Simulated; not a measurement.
A trace of molecular dynamics of C2H2FNO (7 atoms, charge 0, multiplicity 1).

Level of theory: RKS B3LYP-D4/def2-SVP.

```yaml
ensemble: NVT, Nosé–Hoover chain
set_temperature: 500 K
thermostat: time constant 300 fs, chain length 3
seed: 857601
```

```json
{"time (fs)": "0.0", "T (K)": "500", "potential energy less start (eV)": "0.000", "conserved less start (meV/atom)": "0.00"}
{"time (fs)": "15.0", "T (K)": "245", "potential energy less start (eV)": "0.228", "conserved less start (meV/atom)": "9.11"}
{"time (fs)": "30.0", "T (K)": "145", "potential energy less start (eV)": "0.653", "conserved less start (meV/atom)": "60.50"}
{"time (fs)": "45.0", "T (K)": "1705", "potential energy less start (eV)": "6.231", "conserved less start (meV/atom)": "1002.12"}
{"time (fs)": "60.0", "T (K)": "497", "potential energy less start (eV)": "7.000", "conserved less start (meV/atom)": "1001.75"}
{"time (fs)": "75.0", "T (K)": "396", "potential energy less start (eV)": "7.113", "conserved less start (meV/atom)": "1009.22"}
{"time (fs)": "90.0", "T (K)": "862", "potential energy less start (eV)": "7.876", "conserved less start (meV/atom)": "1161.97"}
{"time (fs)": "105.0", "T (K)": "81641", "potential energy less start (eV)": "12.245", "conserved less start (meV/atom)": "9667.63"}
{"time (fs)": "120.0", "T (K)": "46326", "potential energy less start (eV)": "12.828", "conserved less start (meV/atom)": "9684.28"}
{"time (fs)": "135.0", "T (K)": "31648", "potential energy less start (eV)": "9.670", "conserved less start (meV/atom)": "9639.68"}
{"time (fs)": "150.0", "T (K)": "19510", "potential energy less start (eV)": "11.062", "conserved less start (meV/atom)": "9654.56"}
{"time (fs)": "165.0", "T (K)": "13325", "potential energy less start (eV)": "10.200", "conserved less start (meV/atom)": "9651.19"}
{"time (fs)": "180.0", "T (K)": "9360", "potential energy less start (eV)": "9.735", "conserved less start (meV/atom)": "9642.77"}
{"time (fs)": "195.0", "T (K)": "7332", "potential energy less start (eV)": "9.115", "conserved less start (meV/atom)": "9643.76"}
{"time (fs)": "210.0", "T (K)": "4181", "potential energy less start (eV)": "9.849", "conserved less start (meV/atom)": "9641.61"}
{"time (fs)": "225.0", "T (K)": "3893", "potential energy less start (eV)": "9.180", "conserved less start (meV/atom)": "9639.17"}
{"time (fs)": "240.0", "T (K)": "2939", "potential energy less start (eV)": "9.084", "conserved less start (meV/atom)": "9639.08"}
{"time (fs)": "255.0", "T (K)": "2098", "potential energy less start (eV)": "9.227", "conserved less start (meV/atom)": "9642.11"}
{"time (fs)": "270.0", "T (K)": "1649", "potential energy less start (eV)": "9.089", "conserved less start (meV/atom)": "9634.45"}
{"time (fs)": "285.0", "T (K)": "1475", "potential energy less start (eV)": "8.969", "conserved less start (meV/atom)": "9633.48"}
{"time (fs)": "300.0", "T (K)": "1276", "potential energy less start (eV)": "8.905", "conserved less start (meV/atom)": "9635.84"}
{"time (fs)": "315.0", "T (K)": "1126", "potential energy less start (eV)": "8.851", "conserved less start (meV/atom)": "9636.50"}
{"time (fs)": "330.0", "T (K)": "709", "potential energy less start (eV)": "8.976", "conserved less start (meV/atom)": "9637.29"}
{"time (fs)": "345.0", "T (K)": "611", "potential energy less start (eV)": "8.944", "conserved less start (meV/atom)": "9636.59"}
{"time (fs)": "360.0", "T (K)": "675", "potential energy less start (eV)": "8.797", "conserved less start (meV/atom)": "9634.77"}
```

**Question.** Is this trajectory sound?

**Answer.** The conserved energy changed by up to 9700 meV per atom, so the integration failed: the time step of 3 fs is too long for the fastest motions that this run met, and the later frames carry no physical meaning.

Time of the run: 3.5 min on 1 CPU thread of a shared host.
